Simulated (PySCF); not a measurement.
Molecule: Fluorothioborine (SMILES FB=S).

Molfile (atoms numbered from 1):
```
BFS
     RDKit          3D

  3  2  0  0  0  0  0  0  0  0999 V2000
   -1.3901    0.0682    0.0057 F   0  0  0  0  0  0  0  0  0  0  0  0
   -0.1087    0.0706   -0.0135 B   0  0  0  0  0  0  0  0  0  0  0  0
    1.5054    0.0693   -0.0371 S   0  0  0  0  0  0  0  0  0  0  0  0
  1  2  1  0
  2  3  2  0
M  END
```

Spin–spin couplings on one PBE0-D3(BJ)/def2-SVP geometry, PySCF 2.14.0 with density-fitted response routines, gas phase, non-relativistic, equivalent pairs averaged; isotopes $^{11}$B, $^{33}$S, $^{19}$F; basis pcJ-1.

**Question.** How do the couplings (Hz) change with the functional? Times are CPU seconds on shared hosts with different chips, so compare them loosely; the GGAs took longer than the global hybrids here, which isn't the general rule, and the cause wasn't traced.

**Answer.** 
```
functional  functions  $^{1}J$(B2,S3)  $^{1}J$(F1,B2)  $^{2}J$(F1,S3)  core-s
        HF         85             9.0             7.0            11.0     0.6
       LDA         85            -5.6          -203.8           -12.3     1.1
       PBE         85            -6.6          -209.4           -15.2     1.6
       KT2         85            -3.4          -257.1           -16.5     1.6
     B3LYP         85            -2.7          -164.3           -10.1     1.5
      PBE0         85            -4.0          -161.8           -11.5     1.5
     B97-2         85             6.2          -161.3            -8.4     1.4
 BHandHLYP         85             0.7          -102.4            -4.2     1.4
 CAM-B3LYP         85            -5.1          -151.3            -7.5     1.7
```

Hardware used for the timed runs behind this: one thread of Arm Neoverse V2 (where recorded). Some machines were shared with other jobs.
